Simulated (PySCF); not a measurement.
Molecule: SMILES C[c+]1cc1Cl, [C₄H₄Cl]+.

Molfile (atoms numbered from 1):
```
C4H4Cl
     RDKit          3D

  9  9  0  0  0  0  0  0  0  0999 V2000
   -1.3413   -0.0800   -0.2059 C   0  0  0  0  0  0  0  0  0  0  0  0
    0.0712   -0.0510    0.0231 C   0  0  0  0  0  0  0  0  0  0  0  0
    1.2674   -0.7093    0.2435 C   0  0  0  0  0  0  0  0  0  0  0  0
    1.2711    0.6768    0.1866 C   0  0  0  0  0  0  0  0  0  0  0  0
    2.0741    2.0823    0.2663 Cl  0  0  0  0  0  0  0  0  0  0  0  0
   -1.8022   -0.9455    0.2717 H   0  0  0  0  0  0  0  0  0  0  0  0
   -1.5118   -0.1918   -1.2833 H   0  0  0  0  0  0  0  0  0  0  0  0
   -1.8215    0.8484    0.1016 H   0  0  0  0  0  0  0  0  0  0  0  0
    1.8066   -1.6240    0.3713 H   0  0  0  0  0  0  0  0  0  0  0  0
  1  2  1  0
  2  3  1  0
  3  4  2  0
  4  5  1  0
  4  2  1  0
  1  6  1  0
  1  7  1  0
  1  8  1  0
  3  9  1  0
M  CHG  1   2   1
M  END
```

Geometry GFN2-xTB throughout; GIAO in PySCF 2.14, gas phase, one conformer, non-relativistic; equivalent atoms averaged; functional PBE0.

A run gave: C2 -2.1, C4 -1.6, C3 17.4, C1 175.0, Cl5 595.7, H9 21.96, H6/H7/H8 28.25 ppm (absolute shieldings σ).

Question: Which basis set was used in that run?
A. def2-TZVPP
B. STO-3G
C. cc-pVTZ
D. pcSseg-1

Answer: A. Cl5 tells them apart best: def2-TZVPP gives 595.7, STO-3G gives 851.0, cc-pVTZ gives 633.7, pcSseg-1 gives 610.2 ppm.

Wall-clock times with 9 atoms in the input: PBE0/STO-3G NMR shielding, 1.8 s; PBE0/pcSseg-1 NMR shielding, 5.1 s; PBE0/def2-TZVPP NMR shielding, 15 s; PBE0/cc-pVTZ NMR shielding, 15 s. They ran on one thread of Intel Xeon 6975P-C. This isn't a like-for-like benchmark. The hosts were shared, so the times are rough.
